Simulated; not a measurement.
hcp Zr, treated with PBE (plane waves, PAW).

A relaxed, unreconstructed slab of the (0001) face has 6 atoms, two equal faces of 9.040 Å² each and an energy of -25101.1973 eV. A bulk cell of 2 atoms with the same orientation and in-plane k mesh has -8367.6713 eV. Energies are extrapolated to zero smearing.

Numerical settings: plane-wave cutoff 500 eV, 24×24×1 k mesh (along the axes of the cell as run), Fermi–Dirac smearing 0.1 eV, scalar-relativistic PAW data made under PBE.

Worked out: γ = (E_slab − N E_bulk per atom)/2A = [-25101.1973 − 6 × (-8367.6713/2)]/(2 × 9.040) = 0.1005 eV/Å². With 16.022 J/m² per eV/Å² this is 1.61 J/m², or 0.91 eV per surface cell and face.
